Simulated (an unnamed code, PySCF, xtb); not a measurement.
Bonds broken one at a time in the series SiF3-X. All species are isolated molecules in the gas phase. One relaxed conformer stands for each flexible species; it need not be the lowest. Strings in code marks are SMILES.

Quantity: homolytic bond dissociation enthalpy at 298 K (no spin–orbit term), in eV. Enthalpy corrections at 298 K come from GFN2-xTB frequencies (xtb).

Level 1: frozen-core CCSD(T)/def2-TZVPP // r2SCAN-D4/def2-TZVP (unnamed code)
Level 2: PBE-D3(BJ)/def2-TZVP // r2SCAN-D4/def2-TZVP (PySCF)
Level 3: B3LYP/3-21G // r2SCAN-D4/def2-TZVP (PySCF)
Level 4: HF/def2-TZVPP // r2SCAN-D4/def2-TZVP (unnamed code)

```
species                                                       level 1  level 2  level 3  level 4
------------------------------------------------------------  -------  -------  -------  -------
Si–F bond of `C[Si](F)(F)F`, giving `C[Si](F)F` and `[F]`        7.08     7.00     6.50     5.53
B–Si bond of `B[Si](F)(F)F`, giving `F[Si](F)F` and `[BH2]`      4.02     3.91     4.45     3.07
Si–Br bond of `F[Si](F)(F)Br`, giving `F[Si](F)F` and `[Br]`     4.39     4.34     3.60     3.31
```
